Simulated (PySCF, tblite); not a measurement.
**C2H5N, a complex of two parts: NMR shifts, interaction energy, infrared bands, spin-spin couplings and core binding energies**

What NMR shifts, interaction energy, infrared bands, spin-spin couplings and core binding energies should one expect for `C` with `C#N`?

Programs: tblite 0.8.0 and PySCF 2.14.0. All values are calculated, for the isolated system unless a continuum is named. Atoms count from 0, parts from 1.

## 1. The system as given

8 atoms, charge 0, multiplicity 1; geometry: rigid parts in contact. Parts: 1 = atoms 0–4, `C`, charge 0; 2 = atoms 5–7, `C#N`, charge 0.

## 2. Docking the parts with GFN2-xTB

What the job is given:

```
{"job": {"kind": "dock", "xc": "GFN2-xTB", "basis": "xTB"}, "charge": 0, "multiplicity": 1, "parts": [{"atoms": "0-4", "charge": 0, "multiplicity": 1}, {"atoms": "5-7", "charge": 0, "multiplicity": 1}]}
C     -0.000006     0.000049    -0.000048
H     -0.664822    -0.716090    -0.465246
H     -0.455518     0.379807     0.905247
H      0.182889     0.819294    -0.682951
H      0.937458    -0.483061     0.242998
C     -2.536261    -1.871160    -2.907050
N     -2.172393    -1.783523    -1.832744
H     -2.874818    -1.952697    -3.906617
```

Level: GFN2-xTB search for minima from random contacts, gas phase.

On the command line:

```sh
$ OMP_NUM_THREADS=1 python cluster_run.py task.json out
```

One launch serves the whole session: the jobs run in the order shown.

Standard output:

```text
step      E/eV     max force
  0    -263.41008    0.059
  1    -263.41016    0.048
  2    -263.41027    0.078
  3    -263.41042    0.146
  4    -263.41071    0.087
  5    -263.41145    0.146
  6    -263.41179    0.135
  7    -263.41264    0.104
  8    -263.41367    0.132
  9    -263.41509    0.156
 10    -263.41612    0.132
 11    -263.41652    0.060
 12    -263.41662    0.028
 13    -263.41668    0.022
 14    -263.41671    0.011

distinct minima (kcal/mol above the one taken): 0.00 0.30
by PBE0-D3(BJ)/def2-SVP single points: 0.00 0.50
binding energy -0.691 kcal/mol
```

Relaxation path:

```csv
step,energy from step 0 (eV),largest force (eV/Å)
0,0.0000,0.0591
1,-0.0001,0.0489
2,-0.0002,0.0778
3,-0.0003,0.1461
4,-0.0006,0.0873
5,-0.0014,0.1456
6,-0.0017,0.1347
7,-0.0026,0.1030
8,-0.0036,0.1322
9,-0.0050,0.1562
10,-0.0060,0.1317
11,-0.0064,0.0601
12,-0.0065,0.0276
13,-0.0066,0.0221
14,-0.0066,0.0114
```

Close pairs (by a distance rule), those that changed most:

| bond | before (Å) | after (Å) | change (Å) |
| --- | --- | --- | --- |
| C5–H7 | 1.058 | 1.058 | -0.001 |
| C0–H3 | 1.082 | 1.082 | +0.000 |
| C0–H1 | 1.082 | 1.082 | -0.000 |
| C0–H2 | 1.082 | 1.082 | -0.000 |
| C0–H4 | 1.082 | 1.082 | -0.000 |
| C5–N6 | 1.138 | 1.138 | +0.000 |

Contacts between the parts in the structure taken on (a selection, picked against the atoms' radii; other short pairs can be missing):

| atoms | distance (Å) | kind (by distance and angle) | angle (°) |
| --- | --- | --- | --- |
| H1···N6 | 2.53 | weak hydrogen bond | 169 |

Minima and a leading contact of each: 0.00 kcal/mol, H1···N6 2.53 Å (weak hydrogen bond); 0.29 kcal/mol, H4···N6 2.78 Å (at van der Waals distance).

## 3. Geometry optimisation at PBE0-D3(BJ)/def2-TZVPD

What the job is given:

```
{"job": {"xc": "PBE0", "basis": "def2-TZVPD", "d3": "d3bj", "grid": 2, "kind": "geom", "shake": 0.01}, "charge": 0, "multiplicity": 1, "parts": [{"atoms": "0-4", "charge": 0, "multiplicity": 1}, {"atoms": "5-7", "charge": 0, "multiplicity": 1}]}
C      0.056654     0.007964     0.030255
H     -0.640167    -0.677094    -0.447610
H     -0.436083     0.408095     0.925364
H      0.261839     0.859547    -0.652637
H      0.966362    -0.465421     0.256796
C     -2.599284    -1.920213    -2.954610
N     -2.306416    -1.944849    -1.849310
H     -2.840299    -1.903963    -3.982559
```

Standard output:

```text
step   0  E = -133.82067370  max force = 0.027698
step   1  E = -133.82257491  max force = 0.002182
step   2  E = -133.82259218  max force = 0.000163
step   3  E = -133.82259384  max force = 0.000106
optimisation converged
```

Run time: 13 s. Hardware: 1 thread of AMD EPYC 9R45, shared host; peak memory 0.59 GiB.

Step by step:

| step | energy from step 0 (eV) | largest force component (eV/Å) |
| --- | --- | --- |
| 0 | 0.0000 | 1.4243 |
| 1 | -0.0517 | 0.1122 |
| 2 | -0.0522 | 0.0084 |
| 3 | -0.0522 | 0.0055 |

Close pairs (by a distance rule), those that changed most:

| bond | before (Å) | after (Å) | change (Å) |
| --- | --- | --- | --- |
| C0–H4 | 1.050 | 1.090 | +0.040 |
| C0–H3 | 1.111 | 1.090 | -0.020 |
| C5–H7 | 1.056 | 1.069 | +0.013 |
| C0–H2 | 1.097 | 1.090 | -0.007 |
| C5–N6 | 1.144 | 1.145 | +0.002 |
| C0–H1 | 1.088 | 1.089 | +0.002 |

The final coordinates are the input of the step that follows.

| at the end point | value |
| --- | --- |
| point group (found at 0.08 Å tolerance) | C1 |
| rotational constants (GHz, main isotopes) | 60.711, 2.694, 2.622 |
| dipole moment (D) | 3.16 |

Contacts at the end point (a selection, picked against the atoms' radii; other short pairs can be missing):

```
  atoms  distance (Å)  kind (by distance and angle)  angle (°)
H1···N6          2.73  inside the van der Waals sum          –
```

Against the parts relaxed at this level the binding energy is -0.66 kcal/mol, without counterpoise.

## 4. Shielding tensors: PBE0/pcSseg-2

What the job is given:

```
{"job": {"kind": "nmr", "xc": "PBE0", "basis": "pcSseg-2"}, "charge": 0, "multiplicity": 1, "parts": [{"atoms": "0-4", "charge": 0, "multiplicity": 1}, {"atoms": "5-7", "charge": 0, "multiplicity": 1}]}
C      0.104017     0.074229     0.086585
H     -0.576715    -0.635973    -0.381413
H     -0.348997     0.464882     0.997779
H      0.303179     0.897915    -0.599482
H      1.041114    -0.424529     0.334233
C     -2.651472    -1.970713    -3.018622
N     -2.376828    -2.005639    -1.907145
H     -2.906104    -1.938631    -4.056032
```

Level: GIAO PBE0/pcSseg-2 NMR shielding, non-relativistic, gas phase.

Standard output:

```text
coarse grid: 6336 points
cycle   1  E = -133.7630675616  dE = -5.621e-02  |g| = 4.588e-01  |ddm| = 1.680e+00
cycle   2  E = -133.6379571015  dE =  1.251e-01  |g| = 8.801e-01  |ddm| = 6.109e-01
cycle   3  E = -133.8120515253  dE = -1.741e-01  |g| = 1.556e-01  |ddm| = 4.205e-01
cycle   4  E = -133.8173198195  dE = -5.268e-03  |g| = 2.816e-02  |ddm| = 7.830e-02
cycle   5  E = -133.8174989955  dE = -1.792e-04  |g| = 4.862e-03  |ddm| = 1.618e-02
cycle   6  E = -133.8175047299  dE = -5.734e-06  |g| = 6.526e-04  |ddm| = 3.394e-03
final grid: 60272 points
cycle   7  E = -133.8212225692  dE = -5.280e-05  |g| = 5.413e-03  |ddm| = 2.504e-02
cycle   8  E = -133.8212206008  dE =  1.968e-06  |g| = 6.205e-03  |ddm| = 5.701e-03
cycle   9  E = -133.8212290979  dE = -8.497e-06  |g| = 1.730e-03  |ddm| = 3.247e-03
cycle  10  E = -133.8212297184  dE = -6.205e-07  |g| = 2.812e-04  |ddm| = 7.741e-04
cycle  11  E = -133.8212297351  dE = -1.664e-08  |g| = 7.303e-05  |ddm| = 1.651e-04
cycle  12  E = -133.8212297364  dE = -1.277e-09  |g| = 8.463e-06  |ddm| = 4.584e-05
cycle  13  E = -133.8212297364  dE = -1.313e-11  |g| = 9.773e-07  |ddm| = 5.108e-06
converged SCF energy = -133.8212297364

GIAO shielding tensors (ppm)
atom      isotropic    diamagn.    paramagn.     s11        s22        s33       span
  0 C      191.609     245.112     -53.502    191.176    191.403    192.250      1.075
  1 H       30.746      31.061      -0.315     26.451     26.585     39.203     12.752
  2 H       31.434      30.675       0.759     28.024     28.456     37.823      9.799
  3 H       31.470      31.408       0.061     28.128     28.748     37.533      9.405
  4 H       31.448      30.807       0.641     28.047     28.461     37.836      9.789
  5 C       71.212     266.903    -195.691    -32.345    -32.202    278.183    310.528
  6 N      -45.130     325.822    -370.952   -238.960   -237.010    340.579    579.539
  7 H       28.966      30.056      -1.090     23.878     24.028     38.992     15.114

== part 1 alone, relaxed ==
coarse grid: 3568 points
cycle   1  E = -40.4547894742  dE = -1.879e-01  |g| = 2.814e-01  |ddm| = 1.166e+00
cycle   2  E = -40.4513075614  dE =  3.482e-03  |g| = 3.056e-01  |ddm| = 3.103e-01
cycle   3  E = -40.4753487279  dE = -2.404e-02  |g| = 1.862e-03  |ddm| = 1.552e-01
cycle   4  E = -40.4753495990  dE = -8.711e-07  |g| = 1.779e-04  |ddm| = 2.503e-03
final grid: 32696 points
cycle   5  E = -40.4756843883  dE = -3.144e-05  |g| = 4.531e-03  |ddm| = 1.086e-02
cycle   6  E = -40.4756834958  dE =  8.924e-07  |g| = 4.906e-03  |ddm| = 4.468e-03
cycle   7  E = -40.4756893908  dE = -5.895e-06  |g| = 3.484e-05  |ddm| = 2.406e-03
cycle   8  E = -40.4756893912  dE = -3.484e-10  |g| = 7.721e-06  |ddm| = 3.770e-05
converged SCF energy = -40.4756893912

GIAO shielding tensors (ppm)
atom      isotropic    diamagn.    paramagn.     s11        s22        s33       span
  0 C      191.667     244.004     -52.337    191.666    191.667    191.668      0.002
  1 H       31.312      29.980       1.332     28.112     28.112     37.713      9.601
  2 H       31.312      29.980       1.332     28.112     28.112     37.713      9.601
  3 H       31.312      29.981       1.332     28.112     28.112     37.713      9.601
  4 H       31.312      29.981       1.331     28.112     28.112     37.713      9.601

== part 2 alone, relaxed ==
coarse grid: 2768 points
cycle   1  E = -93.3073651699  dE =  1.300e-01  |g| = 3.649e-01  |ddm| = 1.203e+00
cycle   2  E = -93.1832506432  dE =  1.241e-01  |g| = 8.327e-01  |ddm| = 5.252e-01
cycle   3  E = -93.3411950163  dE = -1.579e-01  |g| = 4.534e-02  |ddm| = 3.671e-01
cycle   4  E = -93.3416307509  dE = -4.357e-04  |g| = 1.728e-02  |ddm| = 3.620e-02
cycle   5  E = -93.3416982628  dE = -6.751e-05  |g| = 8.338e-04  |ddm| = 1.105e-02
cycle   6  E = -93.3416984736  dE = -2.108e-07  |g| = 2.167e-04  |ddm| = 6.460e-04
final grid: 27576 points
cycle   7  E = -93.3450379034  dE = -2.120e-05  |g| = 2.489e-03  |ddm| = 2.035e-02
cycle   8  E = -93.3450384809  dE = -5.775e-07  |g| = 2.079e-03  |ddm| = 3.017e-03
cycle   9  E = -93.3450393769  dE = -8.960e-07  |g| = 7.522e-04  |ddm| = 1.447e-03
cycle  10  E = -93.3450394877  dE = -1.108e-07  |g| = 2.013e-04  |ddm| = 3.638e-04
cycle  11  E = -93.3450394965  dE = -8.797e-09  |g| = 1.393e-05  |ddm| = 8.060e-05
cycle  12  E = -93.3450394965  dE = -3.438e-11  |g| = 1.618e-06  |ddm| = 7.707e-06
converged SCF energy = -93.3450394965

GIAO shielding tensors (ppm)
atom      isotropic    diamagn.    paramagn.     s11        s22        s33       span
  0 C       71.478     265.609    -194.131    -32.289    -32.288    279.010    311.299
  1 N      -45.788     327.754    -373.542   -238.836   -238.835    340.308    579.144
  2 H       29.008      29.819      -0.811     24.083     24.083     38.858     14.775
```

Run time: 8.4 s. Hardware: 1 thread of AMD EPYC 9R45, shared host; peak memory 0.68 GiB.

No reference compound was run at this level, so shieldings alone are listed.

| atoms | environment | σ (ppm) |
| --- | --- | --- |
| C5 | carbon bonded to N, H | 71.2 |
| C0 | carbon bonded to 4 H | 191.6 |
| H7 | hydrogen on a carbon bonded to N | 28.97 |
| H1 | hydrogen on a carbon | 30.75 |
| H2 | hydrogen on a carbon | 31.43 |
| H4 | hydrogen on a carbon | 31.45 |
| H3 | hydrogen on a carbon | 31.47 |
| N6 | nitrogen bonded to C | -45.1 |

The run also stored atomic charges by several schemes (e):

```csv
atoms,Mulliken,IAO,Hirshfeld,ESP fit
C0,-0.13,-0.61,-0.19,-0.62
C5,0.00,-0.02,0.06,0.10
N6,-0.13,-0.19,-0.17,-0.33
```

Mayer bond orders: C5–N6 3.02.

Against the parts alone, each relaxed by itself:

```
atom  σ alone (ppm)  σ in the cluster  shift on binding (ppm)
  N6         -45.79            -45.13                   -0.66
  C5          71.48             71.21                   +0.27
  C0         191.67            191.61                   +0.06
  H7          29.01             28.97                   +0.04
  H1          31.31             30.75                   +0.57
  H3          31.31             31.47                   -0.16
  H4          31.31             31.45                   -0.14
  H2          31.31             31.43                   -0.12
```

(Continued in part 2 of 4.)
